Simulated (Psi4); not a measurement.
# doublet NaCl−: levels of theory compared

Aim: a comparison of 3 runs (U-wB97M-V/aug-cc-pVTZ, U-wB97X/aug-cc-pVTZ, UCAM-B3LYP/aug-cc-pVTZ) of doublet NaCl−. 

The calculation is run with Psi4 1.11.

3 further runs of the same task are left out: 1 that didn't finish, 2 set aside as unsound or not needed.

### Step 1. The structure to begin with

The species is NaCl− (2 atoms), meant as a doublet with charge -1. SMILES of the parent species: `[Na][Cl]`. Geometry: relaxed at PBE0-D4/def2-TZVP. That shape belongs to the parent species and isn't relaxed for this state.

Bond lengths: Na1–Cl2 2.358 Å.

### Step 2. The energy at U-wB97M-V/aug-cc-pVTZ (run 1)

Input file clna.json:

```json
{
  "schema_name": "qcschema_input",
  "schema_version": 1,
  "molecule": {
    "schema_name": "qcschema_molecule",
    "schema_version": 2,
    "symbols": ["Na", "Cl"],
    "geometry": [-1.87007297, 0.57466571, -0.97698841, 1.92581989, -0.68823825, 0.98454731],
    "molecular_charge": -1,
    "molecular_multiplicity": 2,
    "fix_symmetry": "c1"
  },
  "driver": "energy",
  "model": {
    "method": "wb97m-v",
    "basis": "aug-cc-pVTZ"
  },
  "keywords": {
    "reference": "uks",
    "puream": true,
    "e_convergence": 1e-09,
    "d_convergence": 1e-08,
    "scf_type": "pk",
    "dft_radial_points": 99,
    "dft_spherical_points": 590,
    "maxiter": 100
  }
}
```

Started as:

```bash
$ psi4 --qcschema clna.json -n 1 --memory 1600MB
```

stdout:

```text
[...]
  Running in c1 symmetry.
[...]
  Nuclear repulsion =   41.970734349592057
[...]
  Multiplicity = 2
[...]
  Nalpha       = 15
  Nbeta        = 14
[...]
    Number of basis functions: 100
[...]
   @UKS iter   1:  -622.47373143984862   -3.76538e-01   3.88793e-03 DIIS/ADIIS
[...]
   @UKS iter  13:  -622.57355969435196   -4.25189e-11   6.78233e-09 DIIS
[...]
   @S^2 Observed:                7.501954684E-01
[...]
  @UKS Final Energy:  -622.57355969435196
   => Energetics <=
    Nuclear Repulsion Energy =             41.9707343495920568
    One-Electron Energy =                -953.0399508042373782
    Two-Electron Energy =                 321.1514211284061275
    DFT Exchange-Correlation Energy =     -32.7781464064491317
    Empirical Dispersion Energy =           0.0000000000000000
    VV10 Nonlocal Energy =                  0.1223820383362904
    Total Energy =                       -622.5735596943520704
[...]
 Multipole Moments:
 ------------------------------------------------------------------------------------
     Multipole            Electronic (a.u.)      Nuclear  (a.u.)        Total (a.u.)
 ------------------------------------------------------------------------------------
 L = 1.  Multiply by 2.5417464519 to convert [e a0] to [Debye]
 Dipole X            :          0.0000000           -0.0000000            0.0000000
 Dipole Y            :          0.0000000            0.0000000            0.0000000
 Dipole Z            :          1.3855643            0.4742098            1.8597741
 Magnitude           :                                                    1.8597741
[...]
```

The result, in JSON:

```text
{
 "driver": "energy",
 "model": {
  "method": "wb97m-v",
  "basis": "aug-cc-pVTZ"
 },
 "success": true,
 "return_result": -622.573559694352,
 "properties": {
  "calcinfo_nbasis": 100,
  "calcinfo_nmo": 100,
  "calcinfo_nalpha": 15,
  "calcinfo_nbeta": 14,
  "calcinfo_natom": 2,
  "nuclear_repulsion_energy": 41.97073434959206,
  "return_energy": -622.573559694352,
  "scf_one_electron_energy": -953.0399508042374,
  "scf_two_electron_energy": 321.1514211284061,
  "scf_vv10_energy": 0.12238203833629044,
  "scf_xc_energy": -32.77814640644913,
  "scf_dipole_moment": [2.7902442159418327e-13, 1.6724670446088443e-13, 1.859774126461673],
  "scf_total_energy": -622.573559694352,
  "scf_iterations": 13
 }
}
```

Run time: 89 s. Hardware: 1 thread of AMD EPYC 7R43 (Zen 3), shared host; peak memory 1.2 GiB.

### Step 3. Energy and forces at U-wB97X/aug-cc-pVTZ (run 2)

Input file input.dat:

```
memory 1.6 GB

molecule mol {
  -1 2
  Na
  Cl 1 R2

  R2 = 2.357741
  symmetry c1
}

set {
  basis aug-cc-pVTZ
  reference uks
  puream true
  e_convergence 1e-09
  d_convergence 1e-08
  scf_type pk
  dft_radial_points 99
  dft_spherical_points 590
  maxiter 100
}

e_tot, wfn = gradient("wb97x", return_wfn=True)
oeprop(wfn, "MAYER_INDICES", "LOWDIN_CHARGES", "QUADRUPOLE", title="WB97X")
print_variables()
```

Started as:

```bash
$ psi4 input.dat output.dat -n 1
```

output.dat:

```text
[...]
  Running in c1 symmetry.
[...]
  Nuclear repulsion =   41.970741652832103
[...]
  Multiplicity = 2
[...]
  Nalpha       = 15
  Nbeta        = 14
[...]
    Number of basis functions: 100
[...]
   @UKS iter   1:  -622.49711362626545   -3.84883e-01   3.92709e-03 DIIS/ADIIS
[...]
   @UKS iter  15:  -622.60145799513384   -4.54747e-12   6.36132e-09 DIIS
[...]
   @S^2 Observed:                7.504457193E-01
[...]
  @UKS Final Energy:  -622.60145799513384
   => Energetics <=
    Nuclear Repulsion Energy =             41.9707416528321033
    One-Electron Energy =                -952.9745264383291214
    Two-Electron Energy =                 320.7991047065278281
    DFT Exchange-Correlation Energy =     -32.3967779161645879
    Empirical Dispersion Energy =           0.0000000000000000
    VV10 Nonlocal Energy =                  0.0000000000000000
    Total Energy =                       -622.6014579951338419
[...]
  -Total Gradient:
     Atom            X                  Y                   Z
    ------   -----------------  -----------------  -----------------
       1       -0.000000000000     0.000000000000     0.014556808110
       2       -0.000000000001    -0.000000000000    -0.014646575533
[...]
```

Run time: 83 s. Hardware: 1 thread of AMD EPYC 7R43 (Zen 3), shared host; peak memory 1.3 GiB.

### Step 4. The energy at UCAM-B3LYP/aug-cc-pVTZ (run 3)

Input file job.json:

```json
{
 "schema_name": "qcschema_input",
 "schema_version": 1,
 "molecule": {
  "schema_name": "qcschema_molecule",
  "schema_version": 2,
  "symbols": ["Na", "Cl"],
  "geometry": [-1.87007297, 0.57466571, -0.97698841, 1.92581989, -0.68823825, 0.98454731],
  "molecular_charge": -1,
  "molecular_multiplicity": 2,
  "fix_symmetry": "c1"
 },
 "driver": "energy",
 "model": {
  "method": "cam-b3lyp",
  "basis": "aug-cc-pVTZ"
 },
 "keywords": {
  "reference": "uks",
  "puream": true,
  "e_convergence": 1e-09,
  "d_convergence": 1e-08,
  "scf_type": "pk",
  "dft_radial_points": 99,
  "dft_spherical_points": 590,
  "maxiter": 100
 }
}
```

Started as:

```bash
$ psi4 --qcschema job.json -n 1 --memory 1600MB
```

stdout:

```text
[...]
  Running in c1 symmetry.
[...]
  Nuclear repulsion =   41.970734349592057
[...]
  Multiplicity = 2
[...]
  Nalpha       = 15
  Nbeta        = 14
[...]
    Number of basis functions: 100
[...]
   @UKS iter   1:  -622.50922083297837   -3.34052e-01   4.19935e-03 ADIIS/DIIS
[...]
   @UKS iter  12:  -622.62485770923649   -4.13820e-11   4.27250e-09 DIIS
[...]
   @S^2 Observed:                7.501093732E-01
[...]
  @UKS Final Energy:  -622.62485770923649
   => Energetics <=
    Nuclear Repulsion Energy =             41.9707343495920568
    One-Electron Energy =                -953.1702548407688482
    Two-Electron Energy =                 321.2028061581674478
    DFT Exchange-Correlation Energy =     -32.6281433762270154
    Empirical Dispersion Energy =           0.0000000000000000
    VV10 Nonlocal Energy =                  0.0000000000000000
    Total Energy =                       -622.6248577092363803
[...]
 Multipole Moments:
 ------------------------------------------------------------------------------------
     Multipole            Electronic (a.u.)      Nuclear  (a.u.)        Total (a.u.)
 ------------------------------------------------------------------------------------
 L = 1.  Multiply by 2.5417464519 to convert [e a0] to [Debye]
 Dipole X            :          0.0000000           -0.0000000            0.0000000
 Dipole Y            :          0.0000000            0.0000000            0.0000000
 Dipole Z            :          1.5165522            0.4742098            1.9907620
 Magnitude           :                                                    1.9907620
[...]
```

The result, in JSON:

```text
{
 "driver": "energy",
 "model": {
  "method": "cam-b3lyp",
  "basis": "aug-cc-pVTZ"
 },
 "success": true,
 "return_result": -622.6248577092365,
 "properties": {
  "calcinfo_nbasis": 100,
  "calcinfo_nmo": 100,
  "calcinfo_nalpha": 15,
  "calcinfo_nbeta": 14,
  "calcinfo_natom": 2,
  "nuclear_repulsion_energy": 41.97073434959206,
  "return_energy": -622.6248577092365,
  "scf_one_electron_energy": -953.1702548407688,
  "scf_two_electron_energy": 321.20280615816745,
  "scf_xc_energy": -32.628143376227015,
  "scf_dipole_moment": [1.8999885158101813e-15, 3.412657229096135e-14, 1.990762004343706],
  "scf_total_energy": -622.6248577092365,
  "scf_iterations": 12
 }
}
```

Wall time 27 s (1 thread of AMD EPYC 7R43 (Zen 3), shared host); peak memory 1.3 GiB.

### Step 5. Overview of the runs

| run | level | task | energy (Eh) | HOMO energy (eV) | LUMO energy (eV) | ⟨S²⟩ | wall time |
| --- | --- | --- | --- | --- | --- | --- | --- |
| 1 | U-wB97M-V/aug-cc-pVTZ | energy | -622.573560 | -0.34 | 2.03 | 0.750 | 89 s |
| 2 | U-wB97X/aug-cc-pVTZ | gradient | -622.601458 | -0.66 | 2.28 | 0.750 | 83 s |
| 3 | UCAM-B3LYP/aug-cc-pVTZ | energy | -622.624858 | -0.18 | 1.90 | 0.750 | 27 s |

### Step 6. Summary of results

```
                                 quantity          value
                      run 3: total energy  -622.62486 Eh
run 3: HOMO energy (highest over α and β)       -0.18 eV
 run 3: LUMO energy (lowest over α and β)        1.90 eV
                              run 3: ⟨S²⟩          0.750
```

**Reading.** Totals of different functionals can't be ranked against each other. All runs together took 3.3 min, the longest 89 s.
